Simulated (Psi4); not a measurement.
**AlH3Cl− (SMILES [H][Al-]([H])([H])[Cl]) at TPSS/aug-cc-pVDZ**

Aim: the energy change on altering one bond length of AlH3Cl− at TPSS/aug-cc-pVDZ, from 2 runs. 

The calculation is run with Psi4 1.11.

6 further runs of the same task are left out: 4 that didn't finish, 2 set aside as unsound or not needed.

### 1 The structure to begin with

The species is AlH3Cl− (5 atoms), meant as a singlet with charge -1. SMILES: `[H][Al-]([H])([H])[Cl]`. Geometry: a GFN2-xTB relaxation, a rough one for these elements and not checked as a minimum.

Bond lengths: Al1–Cl2 2.096 Å, Al1–H3 1.609 Å, Al1–H4 1.608 Å, Al1–H5 1.609 Å. Angles: Cl2–Al1–H3 107.0°, Cl2–Al1–H4 107.2°, Cl2–Al1–H5 107.4°, H3–Al1–H4 111.6°, H3–Al1–H5 111.7°, H4–Al1–H5 111.8°.

### 2 Energy and gradient at TPSS/aug-cc-pVDZ

alclh3.inp

```
memory 1600 mb

molecule {
  -1 1
  Al
  Cl 1 R2
  H 1 R3 2 A3
  H 1 R4 3 A4 2 D4
  H 1 R5 4 A5 3 D5

  R2 = 2.096168
  R3 = 1.608741
  A3 = 107.021
  R4 = 1.607812
  A4 = 111.56814
  D4 = 116.91382
  R5 = 1.608548
  A5 = 111.75907
  D5 = -125.81606
  symmetry c1
}

set puream true
set e_convergence 1e-09
set d_convergence 1e-08
set scf_type pk
set dft_radial_points 99
set dft_spherical_points 590

E, wfn = gradient("tpss/aug-cc-pVDZ", return_wfn=True)
oeprop(wfn, "LOWDIN_CHARGES", "MAYER_INDICES", "MULLIKEN_CHARGES", title="TPSS")
```

Started as:

```
psi4 -i alclh3.inp -o alclh3.out -n 1
```

alclh3.out:

```text
[...]
  Running in c1 symmetry.
[...]
  Nuclear repulsion =   78.229439764932451
[...]
  Multiplicity = 1
[...]
  Nalpha       = 17
  Nbeta        = 17
[...]
    Number of basis functions: 81
[...]
   @RKS iter   1:  -704.45246220480590   -3.13902e-01   4.81173e-03 ADIIS/DIIS
[...]
   @RKS iter  10:  -704.58811386409343   -4.20641e-12   2.32541e-09 DIIS
[...]
    Orbital Energies [Eh]
    ---------------------
    Doubly Occupied:
       1A   -100.787331     2A    -55.423112     3A     -9.028330
       4A     -6.803470     5A     -6.799860     6A     -6.799855
       7A     -3.767473     8A     -2.339774     9A     -2.335408
      10A     -2.335400    11A     -0.553049    12A     -0.199020
      13A     -0.114082    14A     -0.110057    15A     -0.110033
      16A     -0.052838    17A     -0.052521
[...]
  @RKS Final Energy:  -704.58811386409343
   => Energetics <=
    Nuclear Repulsion Energy =             78.2294397649324509
    One-Electron Energy =               -1137.5160837894866290
    Two-Electron Energy =                 403.0113255691308041
    DFT Exchange-Correlation Energy =     -48.3127954086701692
    Empirical Dispersion Energy =           0.0000000000000000
    VV10 Nonlocal Energy =                  0.0000000000000000
    Total Energy =                       -704.5881138640934296
[...]
 Multipole Moments:
 ------------------------------------------------------------------------------------
     Multipole            Electronic (a.u.)      Nuclear  (a.u.)        Total (a.u.)
 ------------------------------------------------------------------------------------
 L = 1.  Multiply by 2.5417464519 to convert [e a0] to [Debye]
 Dipole X            :          0.0059196           -0.0035802            0.0023394
 Dipole Y            :         -0.0115980            0.0065023           -0.0050957
 Dipole Z            :          5.5275509           -4.3272118            1.2003391
 Magnitude           :                                                    1.2003522
[...]
  -Total Gradient:
     Atom            X                  Y                   Z
    ------   -----------------  -----------------  -----------------
       1        0.000027970692    -0.000333896486     0.039426440160
       2       -0.000094175539     0.000123017159    -0.050062167155
       3       -0.000062744077    -0.006487598797     0.003586089591
       4        0.005730913775     0.003407957156     0.003594334653
       5       -0.005601180681     0.003290652972     0.003457426410
[...]
  Mulliken Charges: (a.u.)
   Center  Symbol    Alpha    Beta     Spin     Total
       1    AL     6.50710  6.50710  0.00000 -0.01421
       2    CL     8.77711  8.77711  0.00000 -0.55422
       3     H     0.57196  0.57196  0.00000 -0.14393
       4     H     0.57171  0.57171  0.00000 -0.14341
       5     H     0.57212  0.57212  0.00000 -0.14424
   Total alpha = 17.00000, Total beta = 17.00000, Total charge = -1.00000
  Lowdin Charges: (a.u.)
   Center  Symbol    Alpha    Beta     Spin     Total
       1    AL     6.55902  6.55902  0.00000 -0.11803
[...]
```

Wall time 40 s (1 thread of Intel Xeon 6975P-C (Granite Rapids), shared host); peak memory 0.93 GiB.

### 3 The distorted shape: the energy at TPSS/aug-cc-pVDZ

alclh3.in

```
memory 1.6 GB

molecule system {
  -1 1
  Al     0.227242     0.398974     0.011571
  Cl     0.243542     0.380194     2.107591
  H      1.761792     0.410234    -0.471209
  H     -0.545698     1.732944    -0.444659
  H     -0.768110    -1.328130    -0.620160
  symmetry c1
  no_reorient
  no_com
}

set basis aug-cc-pVDZ
set puream true
set e_convergence 1e-09
set d_convergence 1e-08
set scf_type pk
set dft_radial_points 99
set dft_spherical_points 590

energy('tpss')
```

Started as:

```
psi4 -i alclh3.in -o alclh3.out -n 1
```

alclh3.out:

```text
[...]
  Running in c1 symmetry.
[...]
  Nuclear repulsion =   76.856035291142362
[...]
  Multiplicity = 1
[...]
  Nalpha       = 17
  Nbeta        = 17
[...]
    Number of basis functions: 81
[...]
   @RKS iter   1:  -704.44634593831051   -3.55483e-01   4.56351e-03 DIIS/ADIIS
[...]
   @RKS iter  11:  -704.56690575787593   -3.18323e-12   2.53979e-09 DIIS
[...]
    Orbital Energies [Eh]
    ---------------------
    Doubly Occupied:
       1A   -100.799406     2A    -55.459795     3A     -9.040292
       4A     -6.815582     5A     -6.811844     6A     -6.811672
       7A     -3.799245     8A     -2.371310     9A     -2.368367
      10A     -2.366662    11A     -0.564689    12A     -0.205084
      13A     -0.124879    14A     -0.121338    15A     -0.112428
      16A     -0.065549    17A     -0.040925
[...]
  @RKS Final Energy:  -704.56690575787593
   => Energetics <=
    Nuclear Repulsion Energy =             76.8560352911423621
    One-Electron Energy =               -1134.2405599893158978
    Two-Electron Energy =                 401.0572909840605007
    DFT Exchange-Correlation Energy =     -48.2396720437629511
    Empirical Dispersion Energy =           0.0000000000000000
    VV10 Nonlocal Energy =                  0.0000000000000000
    Total Energy =                       -704.5669057578759293
[...]
 Multipole Moments:
 ------------------------------------------------------------------------------------
     Multipole            Electronic (a.u.)      Nuclear  (a.u.)        Total (a.u.)
 ------------------------------------------------------------------------------------
 L = 1.  Multiply by 2.5417464519 to convert [e a0] to [Debye]
 Dipole X            :        -14.3620986           14.2529645           -0.1091341
 Dipole Y            :        -23.7288507           23.5554513           -0.1733994
 Dipole Z            :        -65.7365997           65.0886722           -0.6479275
 Magnitude           :                                                    0.6795496
[...]
```

It took 31 s on 1 thread of Intel Xeon 6975P-C (Granite Rapids), shared host; peak memory 1.2 GiB.

### 4 Summary of results

At TPSS/aug-cc-pVDZ:

| quantity | value |
| --- | --- |
| first shape: total energy | -704.58811 Eh |
| first shape: HOMO energy | -1.43 eV |
| first shape: LUMO energy | 2.98 eV |
| first shape: HOMO–LUMO gap (to an unbound level, set by the basis) | 4.40 eV |
| first shape: largest force on an atom | 2.574 eV/Å |
| distorted shape: total energy | -704.56691 Eh |
| distorted shape: HOMO energy | -1.11 eV |
| distorted shape: LUMO energy | 2.94 eV |
| distorted shape: HOMO–LUMO gap (to an unbound level, set by the basis) | 4.05 eV |
| energy change with the Al1–H5 bond stretched from 1.609 to 2.091 Å | 0.577 eV |

In words: With the Al1–H5 bond stretched from 1.609 to 2.091 Å the energy rises by 0.58 eV (13.3 kcal/mol). The first shape isn't relaxed at this level, so the change isn't measured from a minimum. The largest force (first shape) is 2.57 eV/Å: the shape isn't a stationary point for this species at this level.
